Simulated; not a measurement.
Program: an electronic-structure code.

Input file:

```yaml
crystal:
  periodic: [false, false, false]
  atoms:
    - { symbol: Cl, position_ang: [-2.039137, 0.544294, -0.034225] }
    - { symbol: C, position_ang: [-0.394178, 0.139653, -0.520428] }
    - { symbol: C, position_ang: [0.621981, -0.136739, 0.48764] }
    - { symbol: O, position_ang: [0.029307, -1.15314, -0.310827] }
    - { symbol: H, position_ang: [-0.156846, 0.592043, -1.490246] }
    - { symbol: H, position_ang: [0.321929, -0.13033, 1.542091] }
    - { symbol: H, position_ang: [1.678144, 0.076219, 0.280394] }
magnetization:
  spin_polarized: true
  initial_magnetization: 1
basis:
  gaussian: { orbitals: def2-SVP }
hamiltonian:
  xc: pbe0
  dispersion: d4
neb:
  order_check: false
  images: 5
  f_tol: 0.05
  max_iterations: 8
  optimiser: fire
  climbing: true
  final_atoms:
    - { symbol: Cl, position_ang: [-1.81333978, 1.26461741, 0.8623427] }
    - { symbol: C, position_ang: [-0.91127076, 0.51404903, -0.37075993] }
    - { symbol: C, position_ang: [0.26710354, -0.16393552, 0.17965531] }
    - { symbol: O, position_ang: [0.91253331, -0.99732187, -0.71620777] }
    - { symbol: H, position_ang: [0.620022, -0.73406102, -1.59947711] }
    - { symbol: H, position_ang: [0.10223059, -0.68856521, 1.14140854] }
    - { symbol: H, position_ang: [0.8839211, 0.73721718, 0.45743726] }
  initial_path:
    images:
      - { positions_ang: [[-2.039137, 0.544294, -0.034225], [-0.394178, 0.139653, -0.520428], [0.621981, -0.136739, 0.48764], [0.029307, -1.15314, -0.310827], [-0.156846, 0.592043, -1.490246], [0.321929, -0.13033, 1.542091], [1.678144, 0.076219, 0.280394]] }
      - { positions_ang: [[-2.03620599, 0.5790601, 0.02547048], [-0.41697049, 0.23997133, -0.49296475], [0.5984611, -0.12658429, 0.48305185], [0.05399393, -1.06192757, -0.40018006], [-0.11513431, 0.37895963, -1.50302799], [0.31510976, -0.20756775, 1.52838462], [1.661946, 0.13008855, 0.31366486]] }
      - { positions_ang: [[-2.03327498, 0.61382619, 0.08516595], [-0.43976297, 0.34028965, -0.4655015], [0.5749412, -0.11642958, 0.4784637], [0.07868087, -0.97071514, -0.48953313], [-0.07342263, 0.16587627, -1.51580998], [0.30829052, -0.28480549, 1.51467824], [1.645748, 0.18395811, 0.34693572]] }
      - { positions_ang: [[-2.03034398, 0.64859229, 0.14486143], [-0.46255546, 0.44060798, -0.43803826], [0.5514213, -0.10627487, 0.47387555], [0.1033678, -0.87950271, -0.57888619], [-0.03171094, -0.0472071, -1.52859197], [0.30147128, -0.36204324, 1.50097186], [1.62955, 0.23782766, 0.38020658]] }
      - { positions_ang: [[-1.95800924, 0.853934, 0.38402185], [-0.61212723, 0.46508833, -0.41561215], [0.45664871, -0.12549509, 0.37580213], [0.37308964, -0.91877577, -0.62466005], [0.18553337, -0.27615841, -1.55222035], [0.23505772, -0.4708839, 1.38111742], [1.38100703, 0.40429083, 0.40595014]] }
      - { positions_ang: [[-1.88567451, 1.0592757, 0.62318227], [-0.76169899, 0.48956868, -0.39318604], [0.36187612, -0.1447153, 0.27772872], [0.64281147, -0.95804882, -0.67043391], [0.40277769, -0.50510971, -1.57584873], [0.16864415, -0.57972455, 1.26126298], [1.13246407, 0.57075401, 0.4316937]] }
      - { positions_ang: [[-1.81333978, 1.26461741, 0.8623427], [-0.91127076, 0.51404903, -0.37075993], [0.26710354, -0.16393552, 0.17965531], [0.91253331, -0.99732187, -0.71620777], [0.620022, -0.73406102, -1.59947711], [0.10223059, -0.68856521, 1.14140854], [0.8839211, 0.73721718, 0.45743726]] }
```

Run as:

```bash
$ dft run input.yaml --threads 1 --pin off --max-ram 2048MiB --backend cpu --events-out ev --progress --plain --runs-dir out
```

Problem. What happens when this is run?

Solution. The program refused the input.

```
Error: a molecule whose nuclei and cores have a total charge of 40 cannot have a net charge of 0 together with 1 unpaired electrons
```

Time and hardware: the PBE0-D4/def2-SVP path search behind this (7 atoms in its input) lasted 0.03 s of wall time on one thread of Arm Neoverse V1. The host was shared, so the time is rough. The program was a development build.
